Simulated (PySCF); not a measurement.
Computed with PySCF with TPSSh-D3(BJ)/def2-TZVP // B3LYP-D3(BJ)/def2-TZVP. Isolated molecules, 0 K electronic values unless said otherwise. Delta-SCF ions had no search for a lower state. Excitations are Tamm–Dancoff values on a coarser integration grid. The basis has no diffuse functions, so Rydberg states are missing or too high.

Reference species (SMILES): `C=C=CC` (neutral, multiplicity 1).

```
Property                                 Result
--------------------------------------  -------
S1–T1 gap (TDA)                         1.17 eV
vertical ionisation energy (Delta-SCF)  9.29 eV
HOMO–LUMO gap                           6.53 eV
S1 oscillator strength                    0.000
```

Changed species: `C1CC1=C`.

Question: Give the shifts of the S1–T1 gap (TDA), vertical ionisation energy (Delta-SCF), HOMO–LUMO gap and S1 oscillator strength.

Answer: the S1–T1 gap (TDA) goes up by 1.07 eV, to 2.24 eV; the vertical ionisation energy (Delta-SCF) goes up by 0.29 eV, to 9.58 eV; the HOMO–LUMO gap falls by 0.06 eV, to 6.47 eV; the S1 oscillator strength hardly moves.
